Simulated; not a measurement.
Reaction: C2H4Cl2 (SMILES ClC(Cl)C) → CH3 (SMILES [CH3], doublet) + CHCl2 (SMILES [CH](Cl)Cl, doublet) (the C-C bond breaks)
Each species at its own B3LYP-D3(BJ)/def2-TZVP minimum.

Total energies in hartree. Open shells are spin-unrestricted; no spin-orbit coupling. Correlated methods leave the cores frozen. No relativity.

```csv
species,HF/cc-pV(T+d)Z,CCSD(T)/cc-pV(T+d)Z,HF/cc-pV(Q+d)Z,CCSD(T)/cc-pV(Q+d)Z,CCSD(T)/cc-pV(D+d)Z,CCSDT(Q)/cc-pV(D+d)Z
1: C2H4Cl2 (SMILES ClC(Cl)C),-997.13225,-997.94522,-997.14459,-998.01635,-997.71115,-997.71329
"2: CH3 (SMILES [CH3], doublet)",-39.57748,-39.76098,-39.58026,-39.77245,-39.71583,-39.71634
"3: CHCl2 (SMILES Cl[CH]Cl, doublet)",-957.45208,-958.03660,-957.46212,-958.09462,-957.85047,-957.85237
```

Problem. Work out the bond dissociation energy (enthalpy at 298 K, B3LYP-D3(BJ) rigid-rotor harmonic-oscillator terms) in kcal/mol: take Hartree-Fock from cc-pV(Q+d)Z, extrapolate the CCSD(T) correlation energy as X^-3 (X = 3, 4), and add CCSDT(Q) - CCSD(T) in cc-pV(D+d)Z. The further terms named in the bracket sum to -0.00917 hartree. 1 hartree = 627.51 kcal/mol.

Solution. 
Species 1: correlation (64·(-0.87176) - 27·(-0.81297))/37 = -0.91466; step -0.00214; E1 = -997.14459 + (-0.91466) + (-0.00214) = -998.06139
Species 2: correlation (64·(-0.19219) - 27·(-0.18350))/37 = -0.19853; step -0.00051; E2 = -39.58026 + (-0.19853) + (-0.00051) = -39.77930
Species 3: correlation (64·(-0.63250) - 27·(-0.58452))/37 = -0.66751; step -0.00190; E3 = -957.46212 + (-0.66751) + (-0.00190) = -958.13153
-1·E1 +1·E2 +1·E3 -0.00917 = 0.14139 hartree = 88.7 kcal/mol.
